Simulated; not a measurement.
1T (CdI2-type) HfSe2: enthalpy of formation by level of theory

No measured value is used here.

```csv
level (code),value (eV/atom)
LDA,-1.322
PBE,-1.341
PBEsol,-1.322
r²SCAN,-1.554
HSE06,-1.538
PBE0,-1.543
r²SCANh,-1.606
```

Density-functional levels without +SOC have no spin–orbit coupling, which shifts binding energies of heavy elements. LDA: LDA has no dispersion term either, though it tends to give short spacings of layers, chains or molecules. PBE, r²SCAN, HSE06, PBE0, among others: for a layered or molecular solid the relaxed cell lies over 5 % above the published volume, where the minimum can be shallow. PBE, r²SCAN, HSE06, among others: the trigonal Se that serves as reference has a cell well above its measured volume, most of all at HSE06. PBE, PBEsol, r²SCAN, HSE06, PBE0, r²SCANh: the cell comes from a level without a dispersion term, which matters for the spacing of layers, chains or molecules. Each level is taken at its own relaxed cell. Cutoffs and k meshes differ between the levels. The program's density-functional and Hartree–Fock values are scalar-relativistic unless marked +SOC, with PAW data made under PBE.

The program is an electronic-structure code.
